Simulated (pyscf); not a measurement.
H₃C–CH₃ (SMILES CC) + [H₃C–Al–F]• (SMILES [CH3][Al][F]) -> H₃C–Al(CH₃)–F (SMILES [CH3][Al]([CH3])[F]) + CH₃• (SMILES [CH3]), a substitution at C (doublet surface; C–C broken, Al–C formed). PySCF, gas phase, ωB97X-D3(BJ)/def2-SVP geometries. Energies in kcal/mol from the separated reactants.

AM1 to PM7: differences of heats of formation from MOPAC, which take in zero-point and thermal energy through their fit. The ωB97M-D3(BJ) values are electronic energies without either, so the gaps between the two hold this difference in kind too, which can come to several kcal/mol. Open shells are spin-unrestricted. 

Q: In single points AM1 puts the saddle at 47.0 kcal/mol and the reaction energy at +13.8 kcal/mol. Should these be trusted to within a few kcal/mol? Compare with ωB97M-D3(BJ)/def2-TZVP.

A: ωB97M-D3(BJ)/def2-TZVP gives ΔE‡ = 45.3 kcal/mol and ΔE = +9.9 kcal/mol. AM1 lies 1.7 kcal/mol over it in the barrier and 3.9 kcal/mol over it in the reaction energy. These small gaps don't show that AM1 can be trusted to within a few kcal/mol, since only its values take in zero-point and thermal energy. Zero-point energy falls from reactants to products here, so adding it to the ωB97M-D3(BJ) reaction energy would widen that gap, not close it. ωB97M-D3(BJ)/def2-TZVP has limits of its own. This is the saddle that the search found; another between the same sides may lie lower. The angle at the attacked C is 160°.
